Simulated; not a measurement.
A made-up structure of C$_{3}$H$_{4}$N (charge -1), singlet:

```
atom    x (Å)    y (Å)    z (Å)
  C1  -0.0636   1.3030  -0.3022
  C2  -0.1300   0.1196   0.5793
  C3   0.1450  -1.1045   0.5044
  N4   0.4850  -2.3429   0.5741
  H5   1.4160  -2.2514   0.9807
  H6   0.5381   2.1133   0.1371
  H7  -1.0553   1.7492  -0.4734
  H8  -0.2849  -2.9448   0.2850
```

It is relaxed with PBE-D4/def2-SVPD and then PBE0-D4/def2-TZVPD. Atoms count as bonded within 1.22 times the sum of their covalent radii (H–H: 0.88 Å). The end point is not checked to be a true minimum.

(1) Does its bonding change? (A judgement: the text doesn't fix the answer.)

## Answers

(1) The calculation gives: No: no bond forms or breaks.

Where it ends: The first stage lowers the energy by 2.59 eV in 20 steps. It ends as C₃H₄N ([CH2][C][C][NH2]), total charge -1:
| atom | x (Å) | y (Å) | z (Å) |
| --- | --- | --- | --- |
| C1 | -0.0942 | 1.3268 | -0.0768 |
| C2 | -0.1723 | 0.0748 | 0.3950 |
| C3 | -0.3412 | -1.0932 | 0.8941 |
| N4 | 0.5531 | -2.1785 | 0.7929 |
| H5 | 1.1580 | -2.1670 | -0.0295 |
| H6 | 0.3841 | 2.1329 | 0.4836 |
| H7 | -0.5303 | 1.6177 | -1.0347 |
| H8 | 0.0931 | -3.0718 | 0.8604 |

Labels in which every atom is bracketed show which atoms are joined, not bond orders.

For scale, one of the runs: PBE0-D4/def2-TZVPD relaxation, 184 basis functions, launched by `dft run in.yaml --threads 2 --pin off --events-out ev --progress --plain --max-ram 4352MiB`. Hardware: 2 CPU threads of an Arm Neoverse V1, shared host. Wall time about 48 s.
